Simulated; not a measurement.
Redistribution: C4H11N + C4H8O2 → C4H10O + C4H9NO

Species: C4H11N (tert-butylamine) `CC(C)(C)N`, singlet; C4H8O2 (butyric acid) `CCCC(=O)O`, singlet; C4H10O (tert-butanol) `CC(C)(C)O`, singlet; C4H9NO (butyramide) `CCCC(N)=O`, singlet. The partners trade NH2 for OH; both sit on C, so the bond types are kept.

Shapes, held fixed at every level: PBE0-D4/def2-TZVP. Flexible molecules stand in one conformer, not always the lowest. Programs: an electronic-structure code. Electronic energies: no zero-point or thermal term.

**Question.** Estimate ΔE of this reaction.

**Answer.** The highest level, CCSD(T)/CBS estimate, gives ΔE = +4.4 kJ/mol; the levels span -1.3 to +6.8. They disagree on the sign: 5 of 7 are positive. The column of differences is taken from that level and isn't an error. No measured value is set beside it here. The CBS estimate extrapolates MP2 from def2-TZVPP and def2-QZVPP and adds CCSD(T) − MP2 in the triple-zeta set, cores frozen.

| level | kind | ΔE (kJ/mol) | less CCSD(T)/CBS estimate |
| --- | --- | --- | --- |
| PBE-D4/def2-TZVPP | GGA | -0.2 | -4.6 |
| r2SCAN-D4/def2-TZVPP | meta-GGA | -1.3 | -5.7 |
| wB97M-V/def2-TZVPP | range-separated hybrid | +2.5 | -1.9 |
| wB97X-V/def2-TZVPP | range-separated hybrid | +1.8 | -2.6 |
| CCSD(T)/def2-TZVPP | coupled cluster or CI | +6.8 | +2.4 |
| CCSD/def2-TZVPP | coupled cluster or CI | +5.6 | +1.2 |
| CCSD(T)/CBS estimate | coupled cluster or CI | +4.4 | 0.0 |

Time and hardware: 22 of the runs behind this (inputs of 14 to 16 atoms) needed 2.3 s to 17 min of wall time each (median 6.5 s), on 2 to 4 threads of AMD EPYC 7R13 or Arm Neoverse V1 (where recorded), plus one NVIDIA H100 GPU for 11 of the runs. Some hosts and some GPUs were shared, so the times are rough. The program was a development build.
